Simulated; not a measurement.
# Four-centre ligand exchange

Start structure (CH₆BCl, singlet), relaxed at PBE0-D4/def2-TZVP:

```
9
angstrom
B -0.7146 0.1476 -1.7344
Cl 0.5483 1.0657 -2.4908
H -0.6443 -1.0397 -1.7721
H -1.6106 0.7412 -1.2237
H 1.0387 0.3562 0.6747
C 0.4842 -0.1826 1.4431
H 0.2680 0.4919 2.2708
H 1.0833 -1.0200 1.7992
H -0.4531 -0.5603 1.0334
```

The step: BH₂Cl ([BH2][Cl]) + CH₄ → CH₅B ([BH2][CH3]) + HCl; bonds formed: B1–C6, Cl2–H5; bonds broken: B1–Cl2, H5–C6. Program: an electronic-structure code. Basis: def2-TZVPP and def2-QZVPP. Cores are frozen in the correlated methods. Extrapolation: Hartree–Fock as exp(−7.88 √X), correlation as X^−2.97. Energies below are by CCSD(T) at an estimated basis limit (MP2 extrapolated from triple and quadruple zeta, plus CCSD(T) − MP2 in triple zeta).

(1) What are the electronic barrier and the energy of the step, from the start structure to the end structure? (An estimate is asked for; the value comes from the calculation.)

The T1 diagnostic stays at or below 0.011. The start structure is not quite a true minimum (one mode of 46i cm⁻¹). The end structure is not quite a true minimum (one mode of 54i cm⁻¹).

Answers

(1) By the calculation: Barrier 167.5 kJ/mol; step energy 94.0 kJ/mol (uphill); reverse barrier, their difference, 73.4 kJ/mol. Barrier and step energy count from the start structure, the reverse barrier from the end structure.

The saddle point: One imaginary mode of 851i cm⁻¹.
```
  pair  start (Å)  saddle (Å)  end (Å)
 B1–C6       3.41        1.69     1.56
Cl2–H5       3.28        1.50     1.28
B1–Cl2       1.73        2.13     2.68
 H5–C6       1.09        1.48     3.00
```

Zero-point energy (harmonic, PBE0-D4): ZPE is 175.1 kJ/mol at the start and 171.2 kJ/mol at the saddle, so the barrier goes from 167.5 to 163.6 kJ/mol.

Labels in which every atom is bracketed show which atoms are joined, not bond orders.

For scale, one of the runs: CCSD(T)/def2-TZVPP, 188 basis functions, launched by `dft run in.yaml --threads 2 --pin off --events-out ev --progress --plain --max-ram 4352MiB`. Hardware: 2 CPU threads of an Arm Neoverse V1, shared host. Wall time 39 s; peak host memory 1.9 GiB.
